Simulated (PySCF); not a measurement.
# `[H]/P=C(/C)CC`, C₄H₉P

Geometry:
```tsv
atom	x (Å)	y (Å)	z (Å)
C1	-1.295	-1.126	-0.302
C2	-0.777	0.135	0.373
C3	0.543	0.672	-0.100
C4	0.973	1.916	0.622
P5	1.568	0.077	-1.292
H6	-2.261	-1.396	0.120
H7	-0.612	-1.959	-0.147
H8	-1.425	-0.968	-1.371
H9	-1.519	0.933	0.251
H10	-0.692	-0.047	1.450
H11	1.105	1.713	1.686
H12	0.216	2.696	0.529
H13	1.913	2.295	0.223
H14	0.816	-1.036	-1.672
```

Level of theory: GIAO B3LYP/pcSseg-1 magnetisability, rotational g tensor and spin-rotation constants, non-relativistic, gas phase (PySCF 2.14.0). Geometry: GFN2-xTB, dihedral held. The dihedral C1–C2–C3–C4 is held at 180°.

What are the magnetisability and the molar susceptibility?

Isotropic -1003 × 10⁻³⁰ J/T², or -60.4 × 10⁻⁶ cm³/mol; principal values -1180, -937, -893 × 10⁻³⁰ J/T², anisotropy 267 × 10⁻³⁰ J/T² (root of half the summed squared differences of the principal values). The susceptibility is in cgs units.

Split it along the inertial axes a, b, c into diamagnetic and paramagnetic parts about the centre of mass, with the quadrupole moment.


| axis | χ (10⁻⁶ cm³/mol) | diamagnetic (10⁻⁶ cm³/mol) | paramagnetic (10⁻⁶ cm³/mol) | summed x² of all electrons (Å²) | quadrupole Θ (D Å) |
| --- | --- | --- | --- | --- | --- |
| a | -54.1 | -349.3 | 295.1 | 98.6 | -1.98 |
| b | -56.1 | -474.3 | 418.2 | 69.1 | +2.19 |
| c | -71.0 | -711.4 | 640.3 | 13.2 | -0.21 |

Anisotropies 2χaa − χbb − χcc = +18.8 and 2χbb − χaa − χcc = +13.1 × 10⁻⁶ cm³/mol. Θ is traceless in Buckingham's convention.

And the rotational g tensor?


| axis | rotational constant (GHz) | g | nuclear part | electronic part |
| --- | --- | --- | --- | --- |
| a | 4.7876 | -0.0385 | 0.6253 | -0.6638 |
| b | 3.2239 | -0.0267 | 0.6067 | -0.6334 |
| c | 1.9981 | -0.0012 | 0.5999 | -0.6011 |

Asymmetric top; isotopes 12C, 1H, 31P; no vibrational averaging.

The PySCF run behind this (14 atoms in its input) took 11 s (wall time) on one thread of Intel Xeon 6975P-C, with a peak memory of 0.71 GiB. The host was shared with other jobs.
